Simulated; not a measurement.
Input (B3LYP-D3(BJ)/def2-TZVP):

Input:
```yaml
crystal:
  periodic: [false, false, false]
  atoms:
    - {symbol: Na, position_ang: [-0.00694520, -0.02608171, 1.62045970]}
    - {symbol: Na, position_ang: [-0.03025680, -0.00054181, -1.68065995]}
basis:
  gaussian:
    orbitals: def2-TZVP
hamiltonian:
  xc: b3lyp
  dispersion: d3bj
total_charge: 1
magnetization: {spin_polarized: true, initial_magnetization: 1}
relax: {f_tol: 0.002, max_steps: 150}
```

End of the output:

```
mean field: 0.19 GiB planned
mean field -8827.91847242 eV, -324.4200200832 hartree, gradient 1.1e-5 eV, S^2 0.750003; 0 other end points of the search recorded, 0 dependent functions left out
the calculation of the forces begins
reference -8827.91872566 eV, -324.4200293898 hartree; 11, 10 occupied and 53, 54 virtual orbitals, 554 factors
relax step   7: F+E_penalty+E_count = -8828.14539475 eV  Δ(F+E_penalty+E_count) = -1.181e-5 eV  max|allowed force component| = 1.103e-5 eV/Å  Δτ_max = 0.0018 Å  (20 SCF iters, accepted)
integrals: 0.02 GiB planned
554 factors; their error is unknown
mean field: 0.19 GiB planned
mean field -8827.91847242 eV, -324.4200200832 hartree, gradient 1.1e-5 eV, S^2 0.750003; 1 other end points of the search recorded, 0 dependent functions left out
the calculation of the forces begins
reference -8827.91872566 eV, -324.4200293898 hartree; 11, 10 occupied and 53, 54 virtual orbitals, 554 factors
Total energy: -8828.14564799 eV, -324.4283686316 hartree
Atom 0 at    -0.004451    -0.028815     1.973728 Å, force     0.000000    -0.000000     0.000011 eV/Å
Atom 1 at    -0.032751     0.002191    -2.033928 Å, force    -0.000000     0.000000    -0.000011 eV/Å
Dipole moment:     0.000000    -0.000000     0.000000 e Å
```
